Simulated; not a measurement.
The gradient vanishes at this geometry of CCl2 (point group D∞h).

```xyz
3

C      0.0000     0.0000     0.0000
Cl     0.0000     0.0000     1.9771
Cl     0.0000     0.0000    -1.9771
```
Charge 0, spin multiplicity 1.

Question: Is this stationary point a minimum or a saddle point for PBE/def2-TZVP, restricted? Give the evidence from the Hessian.

Answer: Saddle of order 3, 586i, 586i, 206i cm⁻¹. Harmonic wavenumbers (cm⁻¹): 586i, 586i, 206i, 325. The lowest imaginary mode moves mainly C1. Stepping along it and relaxing lowers the energy by 71.3 kcal/mol: the bonds are kept, in a shape that is bent, 109° (that point against this one: C–Cl 1.73 against 1.98 Å; sorted bond angles differing by up to 71°), and the point group is then C2v (minimum). The multiplicity was held at 1; other spin states were not compared, and one may lie lower.
